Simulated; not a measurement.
in.yaml

```yaml
crystal:
  periodic: [false, false, false]
  atoms:
    - {symbol: Si, position_ang: [0.000000, 0.000000, 1.954501]}
    - {symbol: B, position_ang: [0.000000, 0.000000, 0.000000]}
    - {symbol: Si, position_ang: [0.000000, 0.000000, -1.954501]}
basis:
  gaussian: {orbitals: cc-pVDZ, point_charges: [{charge: -1.00, position_ang: [3.334, 0.395, -0.729]}]}
magnetization: {spin_polarized: false, initial_magnetization: 5}
correlation: {method: afqmc, electrons: all}
accuracy: high
```

```sh
$ dft run in.yaml --threads 1 --pin off --events-out ev --progress --plain --max-ram 2393MiB
```

Task: One thing in this input was set wrong on purpose, beside settings that are merely unusual. What is the gravest fault, and what does the program do?

Result: A method name that the input doesn't accept. How the run ends: refused.
```
Error: YAML parse error: error: line 10 column 23: unknown variant `afqmc`, expected one of mp2, rpa, ccsd, ccsd_t, bccd, bccd_t, ccsdt, ccsdt_q, ccsdt_q_b, ccsdtq, fci, sc_nevpt2, fic_nevpt4_sd, fic_mrcisd_q, fic_mrcisd_q_relaxed
  --> <input>:10:23
   |
 8 |   gaussian: {orbitals: cc-pVDZ, point_charges: [{charge: -1.00, position_ang: [3.334, 0…
 9 | magnetization: {spin_polarized: false, initial_magnetization: 5}
10 | correlation: {method: afqmc, electrons: all}
   |                       ^ unknown variant `afqmc`, expected one of mp2, rpa, ccsd, ccsd_t, bccd, bccd_t, ccsdt, ccsdt_q, ccsdt_q_b, ccsdtq, fci, sc_nevpt2, fic_nevpt4_sd, fic_mrcisd_q, fic_mrcisd_q_relaxed
11 | accuracy: high
   |
```

Cost: the CCSD(T)/cc-pVDZ run behind this (3 atoms in its input) lasted 0.03 s of wall time on one thread of Intel Xeon Platinum 8488C. The host was shared, so the time is rough. The program was a development build.
